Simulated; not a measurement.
**Nudged elastic band run: AlH7OSi**

Input file:

```yaml
crystal:
  periodic: [false, false, false]
  atoms:
    - { symbol: Si, position_ang: [0.593248, 0.342376, -0.165653] }
    - { symbol: H, position_ang: [0.750562, -0.231223, 1.190773] }
    - { symbol: H, position_ang: [1.937897, 0.731958, -0.662077] }
    - { symbol: H, position_ang: [-0.262113, 1.547418, -0.122026] }
    - { symbol: H, position_ang: [0.02978, -0.667807, -1.088734] }
    - { symbol: O, position_ang: [-2.313686, -0.657553, 1.019075] }
    - { symbol: Al, position_ang: [-3.693496, -1.164611, 0.172775] }
    - { symbol: H, position_ang: [-4.686567, -2.189888, 0.843625] }
    - { symbol: H, position_ang: [-3.90282, -0.568688, -1.265052] }
    - { symbol: H, position_ang: [-2.020506, -0.880181, 1.885796] }
basis:
  gaussian: { orbitals: def2-SVP }
hamiltonian:
  xc: hf
neb:
  order_check: false
  images: 5
  f_tol: 0.03
  max_iterations: 60
  final_atoms:
    - { symbol: Si, position_ang: [-0.23094753, 0.01332819, -0.90725722] }
    - { symbol: H, position_ang: [-0.3894278, -0.04449973, 3.32355361] }
    - { symbol: H, position_ang: [0.82591461, -0.8137503, -0.27910209] }
    - { symbol: H, position_ang: [-0.08765253, 1.40638619, -0.42312686] }
    - { symbol: H, position_ang: [-0.02931923, 0.0029601, -2.37512033] }
    - { symbol: O, position_ang: [-1.70810555, -0.57448562, -0.53312453] }
    - { symbol: Al, position_ang: [-3.22724289, -1.20059774, -0.13987474] }
    - { symbol: H, position_ang: [-3.63223551, -2.61085629, -0.70643931] }
    - { symbol: H, position_ang: [-4.1787508, -0.34660166, 0.7763724] }
    - { symbol: H, position_ang: [-0.90993377, 0.42991786, 3.07262106] }
  initial_path:
    images:
      - { positions_ang: [[0.593248, 0.342376, -0.165653], [0.750562, -0.231223, 1.190773], [1.937897, 0.731958, -0.662077], [-0.262113, 1.547418, -0.122026], [0.02978, -0.667807, -1.088734], [-2.313686, -0.657553, 1.019075], [-3.693496, -1.164611, 0.172775], [-4.686567, -2.189888, 0.843625], [-3.90282, -0.568688, -1.265052], [-2.020506, -0.880181, 1.885796]] }
      - { positions_ang: [[0.39479782, 0.2283733, -0.11524353], [0.52208173, -0.21365047, 1.38900207], [1.74377445, 0.49881725, -0.62500673], [-0.40444565, 1.44555773, -0.19945741], [-0.22197993, -0.82158443, -0.92201926], [-2.16125742, -0.45158701, 0.90560414], [-3.53244917, -1.0808301, 0.08934595], [-4.11799728, -2.23692856, 0.33350041], [-4.14409293, -0.46623791, -0.88706249], [-1.64613261, -0.6401288, 1.83983884]] }
      - { positions_ang: [[0.19634764, 0.11437059, -0.06483406], [0.29360147, -0.19607793, 1.58723115], [1.54965189, 0.2656765, -0.58793647], [-0.5467783, 1.34369747, -0.27688883], [-0.47373986, -0.97536185, -0.75530451], [-2.00882884, -0.24562103, 0.79213329], [-3.37140235, -0.9970492, 0.0059169], [-3.54942756, -2.28396912, -0.17662419], [-4.38536586, -0.36378782, -0.50907297], [-1.27175922, -0.40007661, 1.79388169]] }
      - { positions_ang: [[-0.00210254, 0.00036789, -0.01442458], [0.0651212, -0.1785054, 1.78546022], [1.35552934, 0.03253576, -0.5508662], [-0.68911095, 1.2418372, -0.35432024], [-0.7254998, -1.12913928, -0.58858977], [-1.85640026, -0.03965504, 0.67866243], [-3.21035552, -0.91326831, -0.07751215], [-2.98085784, -2.33100968, -0.68674878], [-4.6266388, -0.26133773, -0.13108346], [-0.89738583, -0.16002441, 1.74792453]] }
      - { positions_ang: [[-0.0783842, 0.00468799, -0.31203546], [-0.08639513, -0.13383684, 2.29815802], [1.1789911, -0.2495596, -0.46027816], [-0.48862481, 1.29668686, -0.37725578], [-0.49343961, -0.75177282, -1.18409996], [-1.80696869, -0.2179319, 0.27473344], [-3.21598464, -1.00904478, -0.09829968], [-3.19798373, -2.42429188, -0.69331229], [-4.4773428, -0.28975904, 0.17140183], [-0.90156848, 0.03662301, 2.18949004]] }
      - { positions_ang: [[-0.15466587, 0.00900809, -0.60964634], [-0.23791147, -0.08916829, 2.81085582], [1.00245285, -0.53165495, -0.36969013], [-0.28813867, 1.35153653, -0.40019132], [-0.26137942, -0.37440636, -1.77961014], [-1.75753712, -0.39620876, -0.12919555], [-3.22161377, -1.10482126, -0.11908721], [-3.41510962, -2.51757409, -0.6998758], [-4.3280468, -0.31818035, 0.47388711], [-0.90575113, 0.23327044, 2.63105555]] }
      - { positions_ang: [[-0.23094753, 0.01332819, -0.90725722], [-0.3894278, -0.04449973, 3.32355361], [0.82591461, -0.8137503, -0.27910209], [-0.08765253, 1.40638619, -0.42312686], [-0.02931923, 0.0029601, -2.37512033], [-1.70810555, -0.57448562, -0.53312453], [-3.22724289, -1.20059774, -0.13987474], [-3.63223551, -2.61085629, -0.70643931], [-4.1787508, -0.34660166, 0.7763724], [-0.90993377, 0.42991786, 3.07262106]] }
```

Command:

```bash
$ dft run input.yaml --threads 1 --pin off --max-ram 2048MiB --backend cpu --events-out ev --progress --plain --runs-dir out
```

Output, in part (warnings, iteration lines):

```
NEB end point (image 0): max|allowed force component| = 2.305e-2 eV/Å (the criterion of neb.relax_end_points is 1.000e-2)
NEB end point (image 6): max|allowed force component| = 1.851e-2 eV/Å (the criterion of neb.relax_end_points is 1.000e-2)
NEB iter   1: max|band force component| = 7.166e0 eV/Å  barrier→ = 4.7231 eV  barrier← = 5.4444 eV  Δτ_max = 0.2000 Å  (177 SCF iters)
NEB iter   2: max|band force component| = 4.478e0 eV/Å  barrier→ = 3.7147 eV  barrier← = 4.4359 eV  Δτ_max = 0.2000 Å  (132 SCF iters)
NEB iter   3: max|band force component| = 1.093e1 eV/Å  barrier→ = 2.9497 eV  barrier← = 3.6709 eV  Δτ_max = 0.1006 Å  (131 SCF iters)
NEB iter   4: max|band force component| = 1.197e0 eV/Å  barrier→ = 2.7749 eV  barrier← = 3.4961 eV  Δτ_max = 0.1996 Å  (112 SCF iters)
NEB iter   5: max|band force component| = 1.436e0 eV/Å  barrier→ = 2.5122 eV  barrier← = 3.2335 eV  Δτ_max = 0.1011 Å  (116 SCF iters)
NEB iter   6: max|band force component| = 1.260e0 eV/Å  barrier→ = 2.2852 eV  barrier← = 3.0065 eV  Δτ_max = 0.0501 Å  (117 SCF iters)
NEB iter   7: max|band force component| = 1.161e0 eV/Å  barrier→ = 2.2040 eV  barrier← = 2.9252 eV  Δτ_max = 0.1000 Å  (106 SCF iters)
NEB iter   8: max|band force component| = 1.162e0 eV/Å  barrier→ = 2.1051 eV  barrier← = 2.8263 eV  Δτ_max = 0.1013 Å  (105 SCF iters)
NEB iter   9: max|band force component| = 1.151e0 eV/Å  barrier→ = 1.7504 eV  barrier← = 2.4716 eV  Δτ_max = 0.0500 Å  (112 SCF iters)
NEB iter  10: max|band force component| = 9.279e-1 eV/Å  barrier→ = 1.6051 eV  barrier← = 2.3263 eV  Δτ_max = 0.0500 Å  (106 SCF iters)
NEB iter  11: max|band force component| = 1.064e0 eV/Å  barrier→ = 1.4817 eV  barrier← = 2.2030 eV  Δτ_max = 0.0998 Å  (107 SCF iters)
NEB iter  12: max|band force component| = 9.883e-1 eV/Å  barrier→ = 1.2268 eV  barrier← = 1.9480 eV  Δτ_max = 0.1002 Å  (106 SCF iters)
NEB iter  13: max|band force component| = 1.085e0 eV/Å  barrier→ = 0.9832 eV  barrier← = 1.7045 eV  Δτ_max = 0.0500 Å  (111 SCF iters)
NEB iter  14: max|band force component| = 7.360e-1 eV/Å  barrier→ = 0.8100 eV  barrier← = 1.5313 eV  Δτ_max = 0.0501 Å  (106 SCF iters)
NEB iter  15: max|band force component| = 6.026e-1 eV/Å  barrier→ = 0.6839 eV  barrier← = 1.4052 eV  CI = image 3  Δτ_max = 0.0503 Å  (107 SCF iters)
NEB iter  16: max|band force component| = 9.714e-1 eV/Å  barrier→ = 0.8002 eV  barrier← = 1.5214 eV  CI = image 3  Δτ_max = 0.0500 Å  (104 SCF iters)
NEB iter  17: max|band force component| = 1.388e0 eV/Å  barrier→ = 0.8630 eV  barrier← = 1.5843 eV  CI = image 3  Δτ_max = 0.0999 Å  (105 SCF iters)
NEB iter  18: max|band force component| = 1.749e0 eV/Å  barrier→ = 0.9244 eV  barrier← = 1.6456 eV  CI = image 3  Δτ_max = 0.1998 Å  (104 SCF iters)
NEB iter  19: max|band force component| = 2.123e0 eV/Å  barrier→ = 1.0435 eV  barrier← = 1.7647 eV  CI = image 3  Δτ_max = 0.1997 Å  (108 SCF iters)
NEB iter  20: max|band force component| = 2.612e0 eV/Å  barrier→ = 1.0430 eV  barrier← = 1.7643 eV  CI = image 3  Δτ_max = 0.1994 Å  (114 SCF iters)
NEB iter  21: max|band force component| = 2.867e0 eV/Å  barrier→ = 0.7970 eV  barrier← = 1.5183 eV  CI = image 3  Δτ_max = 0.2000 Å  (116 SCF iters)
NEB iter  22: max|band force component| = 2.888e0 eV/Å  barrier→ = 0.7329 eV  barrier← = 1.4541 eV  CI = image 3  Δτ_max = 0.1997 Å  (112 SCF iters)
NEB iter  23: max|band force component| = 3.301e0 eV/Å  barrier→ = 0.7692 eV  barrier← = 1.4904 eV  CI = image 3  Δτ_max = 0.1986 Å  (116 SCF iters)
NEB iter  24: max|band force component| = 3.828e0 eV/Å  barrier→ = 0.8166 eV  barrier← = 1.5378 eV  CI = image 3  Δτ_max = 0.1994 Å  (116 SCF iters)
NEB iter  25: max|band force component| = 4.114e0 eV/Å  barrier→ = 0.9143 eV  barrier← = 1.6355 eV  CI = image 3  Δτ_max = 0.1972 Å  (112 SCF iters)
NEB iter  26: max|band force component| = 3.893e0 eV/Å  barrier→ = 0.9712 eV  barrier← = 1.6924 eV  CI = image 3  Δτ_max = 0.2000 Å  (117 SCF iters)
NEB iter  27: max|band force component| = 3.869e0 eV/Å  barrier→ = 1.0691 eV  barrier← = 1.7904 eV  CI = image 3  Δτ_max = 0.1947 Å  (117 SCF iters)
NEB iter  28: max|band force component| = 3.715e0 eV/Å  barrier→ = 1.1127 eV  barrier← = 1.8339 eV  CI = image 3  Δτ_max = 0.2000 Å  (123 SCF iters)
NEB iter  29: max|band force component| = 4.321e0 eV/Å  barrier→ = 1.3800 eV  barrier← = 2.1013 eV  CI = image 3  Δτ_max = 0.2000 Å  (106 SCF iters)
NEB iter  30: max|band force component| = 4.521e0 eV/Å  barrier→ = 1.5335 eV  barrier← = 2.2547 eV  CI = image 3  Δτ_max = 0.2000 Å  (118 SCF iters)
NEB iter  31: max|band force component| = 4.930e0 eV/Å  barrier→ = 1.6934 eV  barrier← = 2.4147 eV  CI = image 3  Δτ_max = 0.2000 Å  (118 SCF iters)
NEB iter  32: max|band force component| = 5.358e0 eV/Å  barrier→ = 1.8054 eV  barrier← = 2.5267 eV  CI = image 3  Δτ_max = 0.2000 Å  (118 SCF iters)
NEB iter  33: max|band force component| = 5.644e0 eV/Å  barrier→ = 1.9560 eV  barrier← = 2.6772 eV  CI = image 3  Δτ_max = 0.2000 Å  (123 SCF iters)
NEB iter  34: max|band force component| = 6.110e0 eV/Å  barrier→ = 2.4906 eV  barrier← = 3.2119 eV  CI = image 3  Δτ_max = 0.1961 Å  (116 SCF iters)
NEB iter  35: max|band force component| = 6.365e0 eV/Å  barrier→ = 2.5671 eV  barrier← = 3.2883 eV  CI = image 3  Δτ_max = 0.1901 Å  (118 SCF iters)
NEB iter  36: max|band force component| = 6.204e0 eV/Å  barrier→ = 2.6984 eV  barrier← = 3.4197 eV  CI = image 3  Δτ_max = 0.2000 Å  (115 SCF iters)
NEB iter  37: max|band force component| = 6.226e0 eV/Å  barrier→ = 2.4410 eV  barrier← = 3.1623 eV  CI = image 3  Δτ_max = 0.1984 Å  (110 SCF iters)
NEB iter  38: max|band force component| = 6.957e0 eV/Å  barrier→ = 2.7810 eV  barrier← = 3.5022 eV  CI = image 3  Δτ_max = 0.1889 Å  (113 SCF iters)
NEB iter  39: max|band force component| = 6.571e0 eV/Å  barrier→ = 2.7546 eV  barrier← = 3.4759 eV  CI = image 3  Δτ_max = 0.1980 Å  (113 SCF iters)
NEB iter  40: max|band force component| = 5.759e0 eV/Å  barrier→ = 2.6787 eV  barrier← = 3.3999 eV  CI = image 4  Δτ_max = 0.1953 Å  (120 SCF iters)
NEB iter  41: max|band force component| = 2.313e0 eV/Å  barrier→ = 2.1679 eV  barrier← = 2.8892 eV  CI = image 4  Δτ_max = 0.2000 Å  (118 SCF iters)
NEB iter  42: max|band force component| = 2.328e0 eV/Å  barrier→ = 1.7014 eV  barrier← = 2.4226 eV  CI = image 4  Δτ_max = 0.2000 Å  (117 SCF iters)
NEB iter  43: max|band force component| = 2.196e0 eV/Å  barrier→ = 1.5595 eV  barrier← = 2.2808 eV  CI = image 4  Δτ_max = 0.2000 Å  (115 SCF iters)
NEB iter  44: max|band force component| = 2.347e0 eV/Å  barrier→ = 2.2787 eV  barrier← = 2.9999 eV  CI = image 4  Δτ_max = 0.2000 Å  (115 SCF iters)
NEB iter  45: max|band force component| = 1.993e0 eV/Å  barrier→ = 3.1017 eV  barrier← = 3.8230 eV  CI = image 4  Δτ_max = 0.2000 Å  (116 SCF iters)
NEB iter  46: max|band force component| = 2.582e0 eV/Å  barrier→ = 3.6428 eV  barrier← = 4.3641 eV  CI = image 4  Δτ_max = 0.2000 Å  (118 SCF iters)
NEB iter  47: max|band force component| = 2.516e0 eV/Å  barrier→ = 3.4545 eV  barrier← = 4.1758 eV  CI = image 4  Δτ_max = 0.1959 Å  (117 SCF iters)
NEB iter  48: max|band force component| = 1.725e0 eV/Å  barrier→ = 3.2354 eV  barrier← = 3.9566 eV  CI = image 4  Δτ_max = 0.0903 Å  (117 SCF iters)
NEB iter  49: max|band force component| = 9.693e-1 eV/Å  barrier→ = 3.0385 eV  barrier← = 3.7598 eV  CI = image 4  Δτ_max = 0.0689 Å  (119 SCF iters)
NEB iter  50: max|band force component| = 4.428e-1 eV/Å  barrier→ = 2.9440 eV  barrier← = 3.6653 eV  CI = image 4  Δτ_max = 0.0922 Å  (103 SCF iters)
NEB iter  51: max|band force component| = 4.383e-1 eV/Å  barrier→ = 2.8946 eV  barrier← = 3.6159 eV  CI = image 4  Δτ_max = 0.0463 Å  (106 SCF iters)
NEB iter  52: max|band force component| = 3.607e-1 eV/Å  barrier→ = 2.8701 eV  barrier← = 3.5914 eV  CI = image 4  Δτ_max = 0.0922 Å  (106 SCF iters)
NEB iter  53: max|band force component| = 3.621e-1 eV/Å  barrier→ = 2.8204 eV  barrier← = 3.5416 eV  CI = image 4  Δτ_max = 0.1825 Å  (103 SCF iters)
NEB iter  54: max|band force component| = 6.575e-1 eV/Å  barrier→ = 2.6965 eV  barrier← = 3.4178 eV  CI = image 4  Δτ_max = 0.1863 Å  (108 SCF iters)
NEB iter  55: max|band force component| = 6.052e-1 eV/Å  barrier→ = 2.5446 eV  barrier← = 3.2659 eV  CI = image 4  Δτ_max = 0.1864 Å  (116 SCF iters)
NEB iter  56: max|band force component| = 8.764e-1 eV/Å  barrier→ = 2.3864 eV  barrier← = 3.1076 eV  CI = image 4  Δτ_max = 0.0931 Å  (127 SCF iters)
NEB iter  57: max|band force component| = 6.540e-1 eV/Å  barrier→ = 2.3167 eV  barrier← = 3.0379 eV  CI = image 4  Δτ_max = 0.1849 Å  (102 SCF iters)
NEB iter  58: max|band force component| = 9.165e-1 eV/Å  barrier→ = 2.1958 eV  barrier← = 2.9170 eV  CI = image 4  Δτ_max = 0.1809 Å  (109 SCF iters)
NEB iter  59: max|band force component| = 4.736e-1 eV/Å  barrier→ = 2.1571 eV  barrier← = 2.8784 eV  CI = image 4  Δτ_max = 0.1626 Å  (108 SCF iters)
NEB iter  60: max|band force component| = 7.927e-1 eV/Å  barrier→ = 2.1340 eV  barrier← = 2.8552 eV  CI = image 4  Δτ_max = 0.0821 Å  (105 SCF iters)
Error: NEB band did not converge after 60 iterations: max|band force component| = 7.93e-1 eV/Å (threshold 3.0e-2); raise `neb.max_iterations` in a new run, which can start from the last band evaluated (`neb.initial_path`, with `crystal.atoms` and `neb.final_atoms` set to its first and last images), …
```

It did not converge within its limit. The band didn't meet its force threshold, so its energies are provisional: the largest band force was still 0.79 eV/Å, and over the last iterations the top moved between 2.13 and 2.20 eV. Neighbouring images lie up to 3.7 Å apart, so the band is torn or far too coarse. The orbitals stay closed-shell, which can raise the energy where a bond breaks towards radicals; this wasn't checked here.

Final band (atoms are numbered from 1 in the order of the input):

```tsv
image	path coordinate (Å)	energy (kcal/mol)	Si1–H2 (Å)	O6–H10 (Å)	Si1–O6 (Å)
0	0.00	0.0	1.48	0.94	3.29
1	3.71	0.7	1.48	0.94	3.64
2	7.42	1.4	1.48	0.94	4.68
3	11.14	0.7	1.48	0.94	3.91
4	14.85	49.2	1.75	1.16	1.73
5	18.03	-16.0	3.61	2.83	1.63
6	21.21	-16.6	4.23	3.83	1.63
```

Time of the run: 5.9 min on 1 thread of Arm Neoverse V1 (shared host), peak memory 0.14 GiB.
